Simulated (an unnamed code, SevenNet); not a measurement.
1T (CdI2-type) PbI2: volume per atom by level of theory

No measured value is used here.

| level (code) | value (Å³/atom) |
|---|---|
| SevenNet-l3i5 | 49.80 |
| LDA (unnamed code) | 39.13 |
| PBE (unnamed code) | 49.53 |
| PBEsol (unnamed code) | 42.11 |
| PBE-D3(BJ) (unnamed code) | 41.83 |
| PBE-D4 (unnamed code) | 41.62 |
| rVV10 (unnamed code) | 42.69 |
| HSE06 (unnamed code) | 47.75 |

Density-functional levels without +SOC have no spin–orbit coupling. SevenNet-l3i5: the potential was trained on PBE and PBE+U data without a dispersion term, and its cell is close to PBE's, with the same wide layer spacing. LDA: LDA has no dispersion term either, though it tends to give short spacings of layers, chains or molecules. PBE: without dispersion the layers are only weakly bound, so the energy minimum is shallow and the volume is less sharply defined. PBE, PBEsol, HSE06: the cell comes from a level without a dispersion term, which matters for the spacing of layers, chains or molecules. Cutoffs and k meshes differ between the levels. The unnamed code's density-functional and Hartree–Fock values are scalar-relativistic unless marked +SOC, with PAW data made under PBE.

Machine-learned potentials (SevenNet-l3i5) are trained on DFT data: a solid inside that data is no test of them.

The unnamed code is a quantum-chemistry and plane-wave program.
